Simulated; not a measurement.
Job for the program: R-PBE/def2-TZVPPD on C2H6O (SMILES COC) with ghost functions, monomers drawn apart or pushed together. Files ending in .json are basis or fitting sets from the Basis Set Exchange.

Input:
```yaml
crystal:
  periodic: [false, false, false]
  atoms:
    - {symbol: C, position_ang: [0.30744811, 0.87350448, 5.58796035]}
    - {symbol: O, position_ang: [-0.07877372, -0.36554805, 5.03408509]}
    - {symbol: C, position_ang: [-1.42318739, -0.68916656, 5.31509661]}
    - {symbol: H, position_ang: [0.21706989, 0.86610477, 6.68150465]}
    - {symbol: H, position_ang: [-0.30326757, 1.69497216, 5.19181422]}
    - {symbol: H, position_ang: [1.34820923, 1.04096689, 5.31620664]}
    - {symbol: H, position_ang: [-1.59544005, -0.77048488, 6.39573818]}
    - {symbol: H, position_ang: [-1.63141247, -1.64943745, 4.84641789]}
    - {symbol: H, position_ang: [-2.10847514, 0.06498937, 4.90718708]}
basis:
  gaussian:
    orbitals: def2-TZVPPD.json
    ghost_atoms:
      - {symbol: Ge, position_ang: [0.27547518, 0.00490883, 0.66784385]}
      - {symbol: H, position_ang: [-0.18959325, -1.42929282, 0.94692738]}
      - {symbol: H, position_ang: [-0.71870537, 1.01108193, 1.26634658]}
      - {symbol: H, position_ang: [0.31993744, 0.22169733, -0.85822817]}
      - {symbol: H, position_ang: [1.67846245, 0.24257032, 1.23903619]}
hamiltonian:
  xc: {name: PBE}
scf: {lower_state_search: off}
```

Task: Give the final energy of this run.

Result: -154.8916 hartree.

Task: How many basis functions does it have, and what does it roughly cost on one machine?

Result: 338 functions; very roughly 8 core-seconds.
